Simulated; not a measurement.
## Nudged elastic band run: CH$_{5}$BO

Input:

```yaml
crystal:
  periodic: [false, false, false]
  atoms:
    - { symbol: B, position_ang: [-0.626897, -0.413864, -0.189484] }
    - { symbol: O, position_ang: [-0.191077, -1.681667, -0.344191] }
    - { symbol: C, position_ang: [0.309858, 0.785864, 0.197659] }
    - { symbol: H, position_ang: [1.374765, 0.524827, 0.30198] }
    - { symbol: H, position_ang: [-1.812682, -0.254086, -0.373369] }
    - { symbol: H, position_ang: [0.757005, -1.779246, -0.189158] }
    - { symbol: H, position_ang: [0.220771, 1.589638, -0.552161] }
    - { symbol: H, position_ang: [-0.03174, 1.228333, 1.148723] }
basis:
  gaussian: { orbitals: def2-SVP }
hamiltonian:
  xc: cam_b3lyp
neb:
  order_check: false
  images: 9
  f_tol: 0.03
  max_iterations: 60
  final_atoms:
    - { symbol: B, position_ang: [-0.56736662, -0.00741727, -0.32319387] }
    - { symbol: O, position_ang: [0.28477151, -1.33323973, 0.04093758] }
    - { symbol: C, position_ang: [-0.10967289, 1.16202118, 0.325967] }
    - { symbol: H, position_ang: [0.64671241, -1.74691246, -0.75803947] }
    - { symbol: H, position_ang: [-1.42116308, -0.35089867, -1.09539534] }
    - { symbol: H, position_ang: [1.02909376, -1.0501172, 0.59813178] }
    - { symbol: H, position_ang: [-0.60221519, 2.12778227, 0.18952947] }
    - { symbol: H, position_ang: [0.73984309, 1.19858087, 1.02206185] }
  initial_path:
    images:
      - { positions_ang: [[-0.626897, -0.413864, -0.189484], [-0.191077, -1.681667, -0.344191], [0.309858, 0.785864, 0.197659], [1.374765, 0.524827, 0.30198], [-1.812682, -0.254086, -0.373369], [0.757005, -1.779246, -0.189158], [0.220771, 1.589638, -0.552161], [-0.03174, 1.228333, 1.148723]] }
      - { positions_ang: [[-0.65192946, -0.35941002, -0.20500347], [-0.06145249, -1.62568315, -0.33584461], [0.26224891, 0.81808194, 0.20206796], [1.24427709, 0.39043729, 0.16860279], [-1.79213476, -0.27509924, -0.47372834], [0.71747047, -1.78015587, -0.03725377], [0.14339613, 1.66840927, -0.43886739], [0.1381271, 1.16321879, 1.12002584]] }
      - { positions_ang: [[-0.67696191, -0.30495604, -0.22052295], [0.06817202, -1.5696993, -0.32749822], [0.21463982, 0.85029988, 0.20647693], [1.11378918, 0.25604757, 0.03522557], [-1.77158752, -0.29611249, -0.57408768], [0.67793594, -1.78106574, 0.11465046], [0.06602126, 1.74718054, -0.32557378], [0.3079942, 1.09810457, 1.09132867]] }
      - { positions_ang: [[-0.70199437, -0.25050206, -0.23604242], [0.19779654, -1.51371545, -0.31915183], [0.16703073, 0.88251782, 0.21088589], [0.98330128, 0.12165786, -0.09815164], [-1.75104028, -0.31712573, -0.67444702], [0.63840141, -1.7819756, 0.26655469], [-0.01135361, 1.82595181, -0.21228017], [0.47786131, 1.03299036, 1.06263151]] }
      - { positions_ang: [[-0.72702683, -0.19604808, -0.2515619], [0.32742105, -1.4577316, -0.31080545], [0.11942164, 0.91473576, 0.21529486], [0.85281337, -0.01273186, -0.23152886], [-1.73049304, -0.33813898, -0.77480636], [0.59886688, -1.78288547, 0.41845893], [-0.08872848, 1.90472308, -0.09898657], [0.64772841, 0.96787614, 1.03393434]] }
      - { positions_ang: [[-0.75205929, -0.1415941, -0.26708137], [0.45704556, -1.40174774, -0.30245906], [0.07181256, 0.9469537, 0.21970382], [0.72232546, -0.14712157, -0.36490607], [-1.70994581, -0.35915222, -0.8751657], [0.55933236, -1.78379534, 0.57036316], [-0.16610335, 1.98349435, 0.01430704], [0.81759551, 0.90276193, 1.00523718]] }
      - { positions_ang: [[-0.71512075, -0.11475873, -0.27830387], [0.42259075, -1.38804614, -0.23377973], [0.03551547, 0.9899672, 0.24095646], [0.70720285, -0.46707975, -0.44353275], [-1.65218926, -0.35750151, -0.91921163], [0.65328464, -1.63705971, 0.57591688], [-0.25332572, 2.01235193, 0.04935153], [0.80204503, 0.96192572, 1.00860211]] }
      - { positions_ang: [[-0.67818222, -0.08792336, -0.28952637], [0.38813594, -1.37434454, -0.1651004], [-0.00078162, 1.03298069, 0.26220909], [0.69208024, -0.78703793, -0.52215943], [-1.59443271, -0.3558508, -0.96325756], [0.74723692, -1.49032408, 0.58147061], [-0.34054809, 2.04120952, 0.08439601], [0.78649454, 1.0210895, 1.01196705]] }
      - { positions_ang: [[-0.64124369, -0.061088, -0.30074887], [0.35368113, -1.36064294, -0.09642107], [-0.03707871, 1.07599419, 0.28346173], [0.67695763, -1.1069961, -0.60078611], [-1.53667617, -0.35420009, -1.00730348], [0.8411892, -1.34358846, 0.58702433], [-0.42777045, 2.0700671, 0.1194405], [0.77094406, 1.08025329, 1.01533198]] }
      - { positions_ang: [[-0.60430516, -0.03425263, -0.31197137], [0.31922632, -1.34694134, -0.02774175], [-0.0733758, 1.11900769, 0.30471436], [0.66183502, -1.42695428, -0.67941279], [-1.47891962, -0.35254938, -1.05134941], [0.93514148, -1.19685283, 0.59257805], [-0.51499282, 2.09892469, 0.15448499], [0.75539357, 1.13941708, 1.01869692]] }
      - { positions_ang: [[-0.56736662, -0.00741727, -0.32319387], [0.28477151, -1.33323973, 0.04093758], [-0.10967289, 1.16202118, 0.325967], [0.64671241, -1.74691246, -0.75803947], [-1.42116308, -0.35089867, -1.09539534], [1.02909376, -1.0501172, 0.59813178], [-0.60221519, 2.12778227, 0.18952947], [0.73984309, 1.19858087, 1.02206185]] }
```

Command:

```bash
$ dft run input.yaml --threads 2 --pin off --max-ram 3072MiB --backend cpu --events-out ev --progress --plain --runs-dir out
```

Output, in part (warnings, iteration lines):

```
NEB end point (image 0): max|allowed force component| = 2.793e-2 eV/Å (the criterion of neb.relax_end_points is 1.000e-2)
NEB end point (image 10): max|allowed force component| = 2.179e-2 eV/Å (the criterion of neb.relax_end_points is 1.000e-2)
NEB iter   1: max|band force component| = 4.405e1 eV/Å  barrier→ = 9.9974 eV  barrier← = 6.9788 eV  Δτ_max = 0.1991 Å  (261 SCF iters)
NEB iter   2: max|band force component| = 3.784e0 eV/Å  barrier→ = 3.7185 eV  barrier← = 0.7000 eV  Δτ_max = 0.1974 Å  (267 SCF iters)
NEB iter   3: max|band force component| = 3.702e0 eV/Å  barrier→ = 3.6528 eV  barrier← = 0.6342 eV  Δτ_max = 0.2000 Å  (256 SCF iters)
NEB iter   4: max|band force component| = 1.794e0 eV/Å  barrier→ = 3.5481 eV  barrier← = 0.5295 eV  Δτ_max = 0.1984 Å  (254 SCF iters)
NEB iter   5: max|band force component| = 1.017e0 eV/Å  barrier→ = 3.3875 eV  barrier← = 0.3690 eV  Δτ_max = 0.0622 Å  (239 SCF iters)
NEB iter   6: max|band force component| = 6.558e-1 eV/Å  barrier→ = 3.4156 eV  barrier← = 0.3971 eV  Δτ_max = 0.0667 Å  (230 SCF iters)
NEB iter   7: max|band force component| = 6.253e-1 eV/Å  barrier→ = 3.3639 eV  barrier← = 0.3453 eV  CI = image 6  Δτ_max = 0.1995 Å  (220 SCF iters)
NEB iter   8: max|band force component| = 8.712e-1 eV/Å  barrier→ = 3.6230 eV  barrier← = 0.6044 eV  CI = image 6  Δτ_max = 0.1006 Å  (245 SCF iters)
NEB iter   9: max|band force component| = 6.694e-1 eV/Å  barrier→ = 3.6651 eV  barrier← = 0.6465 eV  CI = image 6  Δτ_max = 0.0994 Å  (230 SCF iters)
NEB iter  10: max|band force component| = 6.861e-1 eV/Å  barrier→ = 3.6612 eV  barrier← = 0.6426 eV  CI = image 6  Δτ_max = 0.0475 Å  (224 SCF iters)
NEB iter  11: max|band force component| = 3.597e-1 eV/Å  barrier→ = 3.6467 eV  barrier← = 0.6281 eV  CI = image 6  Δτ_max = 0.0254 Å  (223 SCF iters)
NEB iter  12: max|band force component| = 2.625e-1 eV/Å  barrier→ = 3.6450 eV  barrier← = 0.6264 eV  CI = image 6  Δτ_max = 0.0195 Å  (217 SCF iters)
NEB iter  13: max|band force component| = 1.918e-1 eV/Å  barrier→ = 3.6437 eV  barrier← = 0.6251 eV  CI = image 6  Δτ_max = 0.0214 Å  (208 SCF iters)
NEB iter  14: max|band force component| = 1.839e-1 eV/Å  barrier→ = 3.6432 eV  barrier← = 0.6246 eV  CI = image 6  Δτ_max = 0.0223 Å  (206 SCF iters)
NEB iter  15: max|band force component| = 1.814e-1 eV/Å  barrier→ = 3.6429 eV  barrier← = 0.6243 eV  CI = image 6  Δτ_max = 0.0106 Å  (208 SCF iters)
NEB iter  16: max|band force component| = 1.765e-1 eV/Å  barrier→ = 3.6426 eV  barrier← = 0.6241 eV  CI = image 6  Δτ_max = 0.0066 Å  (195 SCF iters)
NEB iter  17: max|band force component| = 1.743e-1 eV/Å  barrier→ = 3.6425 eV  barrier← = 0.6239 eV  CI = image 6  Δτ_max = 0.0040 Å  (189 SCF iters)
NEB iter  18: max|band force component| = 1.719e-1 eV/Å  barrier→ = 3.6425 eV  barrier← = 0.6239 eV  CI = image 6  Δτ_max = 0.0498 Å  (177 SCF iters)
NEB iter  19: max|band force component| = 1.377e-1 eV/Å  barrier→ = 3.6425 eV  barrier← = 0.6239 eV  CI = image 6  Δτ_max = 0.0431 Å  (197 SCF iters)
NEB iter  20: max|band force component| = 1.679e-1 eV/Å  barrier→ = 3.6425 eV  barrier← = 0.6239 eV  CI = image 6  Δτ_max = 0.0996 Å  (196 SCF iters)
NEB iter  21: max|band force component| = 2.266e-1 eV/Å  barrier→ = 3.6425 eV  barrier← = 0.6239 eV  CI = image 6  Δτ_max = 0.0502 Å  (200 SCF iters)
NEB iter  22: max|band force component| = 6.228e-1 eV/Å  barrier→ = 3.6425 eV  barrier← = 0.6239 eV  CI = image 6  Δτ_max = 0.0249 Å  (193 SCF iters)
NEB iter  23: max|band force component| = 3.640e-1 eV/Å  barrier→ = 3.6425 eV  barrier← = 0.6239 eV  CI = image 6  Δτ_max = 0.0502 Å  (190 SCF iters)
NEB iter  24: max|band force component| = 3.614e-1 eV/Å  barrier→ = 3.6425 eV  barrier← = 0.6239 eV  CI = image 6  Δτ_max = 0.0501 Å  (195 SCF iters)
NEB iter  25: max|band force component| = 1.947e-1 eV/Å  barrier→ = 3.6425 eV  barrier← = 0.6239 eV  CI = image 6  Δτ_max = 0.0159 Å  (187 SCF iters)
NEB iter  26: max|band force component| = 1.665e-1 eV/Å  barrier→ = 3.6425 eV  barrier← = 0.6239 eV  CI = image 6  Δτ_max = 0.0038 Å  (186 SCF iters)
NEB iter  27: max|band force component| = 1.659e-1 eV/Å  barrier→ = 3.6425 eV  barrier← = 0.6239 eV  CI = image 6  Δτ_max = 0.0989 Å  (168 SCF iters)
NEB iter  28: max|band force component| = 1.632e-1 eV/Å  barrier→ = 3.6425 eV  barrier← = 0.6239 eV  CI = image 6  Δτ_max = 0.0727 Å  (198 SCF iters)
NEB iter  29: max|band force component| = 1.388e-1 eV/Å  barrier→ = 3.6425 eV  barrier← = 0.6239 eV  CI = image 6  Δτ_max = 0.0133 Å  (187 SCF iters)
NEB iter  30: max|band force component| = 2.280e-1 eV/Å  barrier→ = 3.6425 eV  barrier← = 0.6239 eV  CI = image 6  Δτ_max = 0.1006 Å  (185 SCF iters)
NEB iter  31: max|band force component| = 2.164e-1 eV/Å  barrier→ = 3.6425 eV  barrier← = 0.6239 eV  CI = image 6  Δτ_max = 0.0369 Å  (187 SCF iters)
NEB iter  32: max|band force component| = 1.699e-1 eV/Å  barrier→ = 3.6425 eV  barrier← = 0.6239 eV  CI = image 6  Δτ_max = 0.0120 Å  (185 SCF iters)
NEB iter  33: max|band force component| = 1.604e-1 eV/Å  barrier→ = 3.6425 eV  barrier← = 0.6239 eV  CI = image 6  Δτ_max = 0.0081 Å  (179 SCF iters)
NEB iter  34: max|band force component| = 1.659e-1 eV/Å  barrier→ = 3.6425 eV  barrier← = 0.6239 eV  CI = image 6  Δτ_max = 0.0989 Å  (171 SCF iters)
NEB iter  35: max|band force component| = 1.694e-1 eV/Å  barrier→ = 3.6425 eV  barrier← = 0.6239 eV  CI = image 6  Δτ_max = 0.0999 Å  (196 SCF iters)
NEB iter  36: max|band force component| = 2.155e-1 eV/Å  barrier→ = 3.6425 eV  barrier← = 0.6239 eV  CI = image 6  Δτ_max = 0.1005 Å  (187 SCF iters)
NEB iter  37: max|band force component| = 1.362e-1 eV/Å  barrier→ = 3.6425 eV  barrier← = 0.6239 eV  CI = image 6  Δτ_max = 0.0659 Å  (193 SCF iters)
NEB iter  38: max|band force component| = 1.802e-1 eV/Å  barrier→ = 3.6425 eV  barrier← = 0.6239 eV  CI = image 6  Δτ_max = 0.0155 Å  (182 SCF iters)
NEB iter  39: max|band force component| = 1.650e-1 eV/Å  barrier→ = 3.6425 eV  barrier← = 0.6239 eV  CI = image 6  Δτ_max = 0.0254 Å  (170 SCF iters)
NEB iter  40: max|band force component| = 1.427e-1 eV/Å  barrier→ = 3.6425 eV  barrier← = 0.6239 eV  CI = image 6  Δτ_max = 0.0218 Å  (183 SCF iters)
NEB iter  41: max|band force component| = 1.643e-1 eV/Å  barrier→ = 3.6425 eV  barrier← = 0.6239 eV  CI = image 6  Δτ_max = 0.0328 Å  (182 SCF iters)
NEB iter  42: max|band force component| = 1.415e-1 eV/Å  barrier→ = 3.6425 eV  barrier← = 0.6239 eV  CI = image 6  Δτ_max = 0.0332 Å  (187 SCF iters)
NEB iter  43: max|band force component| = 1.643e-1 eV/Å  barrier→ = 3.6425 eV  barrier← = 0.6239 eV  CI = image 6  Δτ_max = 0.0655 Å  (186 SCF iters)
NEB iter  44: max|band force component| = 1.194e-1 eV/Å  barrier→ = 3.6425 eV  barrier← = 0.6239 eV  CI = image 6  Δτ_max = 0.1065 Å  (185 SCF iters)
NEB iter  45: max|band force component| = 1.192e-1 eV/Å  barrier→ = 3.6425 eV  barrier← = 0.6239 eV  CI = image 6  Δτ_max = 0.1235 Å  (188 SCF iters)
NEB iter  46: max|band force component| = 1.581e-1 eV/Å  barrier→ = 3.6425 eV  barrier← = 0.6239 eV  CI = image 6  Δτ_max = 0.0367 Å  (190 SCF iters)
NEB iter  47: max|band force component| = 1.595e-1 eV/Å  barrier→ = 3.6425 eV  barrier← = 0.6239 eV  CI = image 6  Δτ_max = 0.0149 Å  (183 SCF iters)
NEB iter  48: max|band force component| = 1.633e-1 eV/Å  barrier→ = 3.6425 eV  barrier← = 0.6239 eV  CI = image 6  Δτ_max = 0.0033 Å  (182 SCF iters)
NEB iter  49: max|band force component| = 1.645e-1 eV/Å  barrier→ = 3.6425 eV  barrier← = 0.6239 eV  CI = image 6  Δτ_max = 0.1208 Å  (166 SCF iters)
NEB iter  50: max|band force component| = 1.722e-1 eV/Å  barrier→ = 3.6425 eV  barrier← = 0.6239 eV  CI = image 6  Δτ_max = 0.0471 Å  (187 SCF iters)
NEB iter  51: max|band force component| = 7.502e-2 eV/Å  barrier→ = 3.6425 eV  barrier← = 0.6239 eV  CI = image 6  Δτ_max = 0.0615 Å  (187 SCF iters)
NEB iter  52: max|band force component| = 1.555e-1 eV/Å  barrier→ = 3.6425 eV  barrier← = 0.6239 eV  CI = image 6  Δτ_max = 0.0413 Å  (187 SCF iters)
NEB iter  53: max|band force component| = 1.552e-1 eV/Å  barrier→ = 3.6425 eV  barrier← = 0.6239 eV  CI = image 6  Δτ_max = 0.0195 Å  (171 SCF iters)
NEB iter  54: max|band force component| = 1.693e-1 eV/Å  barrier→ = 3.6425 eV  barrier← = 0.6239 eV  CI = image 6  Δτ_max = 0.0033 Å  (180 SCF iters)
NEB iter  55: max|band force component| = 1.669e-1 eV/Å  barrier→ = 3.6425 eV  barrier← = 0.6239 eV  CI = image 6  Δτ_max = 0.0613 Å  (160 SCF iters)
NEB iter  56: max|band force component| = 1.138e-1 eV/Å  barrier→ = 3.6425 eV  barrier← = 0.6239 eV  CI = image 6  Δτ_max = 0.0567 Å  (182 SCF iters)
NEB iter  57: max|band force component| = 1.650e-1 eV/Å  barrier→ = 3.6425 eV  barrier← = 0.6239 eV  CI = image 6  Δτ_max = 0.1205 Å  (184 SCF iters)
NEB iter  58: max|band force component| = 1.796e-1 eV/Å  barrier→ = 3.6425 eV  barrier← = 0.6239 eV  CI = image 6  Δτ_max = 0.0895 Å  (185 SCF iters)
NEB iter  59: max|band force component| = 6.941e-2 eV/Å  barrier→ = 3.6425 eV  barrier← = 0.6239 eV  CI = image 6  Δτ_max = 0.0435 Å  (181 SCF iters)
NEB iter  60: max|band force component| = 9.543e-2 eV/Å  barrier→ = 3.6425 eV  barrier← = 0.6239 eV  CI = image 6  Δτ_max = 0.1201 Å  (181 SCF iters)
Error: NEB band did not converge after 60 iterations: max|band force component| = 9.54e-2 eV/Å (threshold 3.0e-2); raise `neb.max_iterations` in a new run, which can start from the last band evaluated (`neb.initial_path`, with `crystal.atoms` and `neb.final_atoms` set to its first and last images), …
```

The run ended unconverged. The band didn't meet its force threshold, so its energies are provisional: the largest band force was still 0.10 eV/Å, and over the last iterations the top stayed at 3.64 eV. The orbitals stay closed-shell, which can raise the energy where a bond breaks towards radicals; this wasn't checked here.

Final band (atoms are numbered from 1 in the order of the input):

| image | path coordinate (Å) | energy (eV) | C3–H4 (Å) | O2–H4 (Å) |
| --- | --- | --- | --- | --- |
| 0 | 0.00 | 0.00 | 1.10 | 2.78 |
| 1 | 0.85 | 0.03 | 1.10 | 2.82 |
| 2 | 1.70 | 0.04 | 1.11 | 2.95 |
| 3 | 2.55 | 0.01 | 1.10 | 3.11 |
| 4 | 3.36 | 0.04 | 1.11 | 3.03 |
| 5 | 4.18 | 0.90 | 1.13 | 2.10 |
| 6 | 4.99 | 3.64 | 1.57 | 1.18 |
| 7 | 5.65 | 3.14 | 2.17 | 0.98 |
| 8 | 6.30 | 3.06 | 2.69 | 0.97 |
| 9 | 6.96 | 3.04 | 2.96 | 0.97 |
| 10 | 7.62 | 3.02 | 3.20 | 0.97 |

The run took 4.2 min on 2 threads of Intel(R) Xeon(R) 6975P-C (Granite Rapids), with other jobs on the host, peak memory 0.17 GiB.
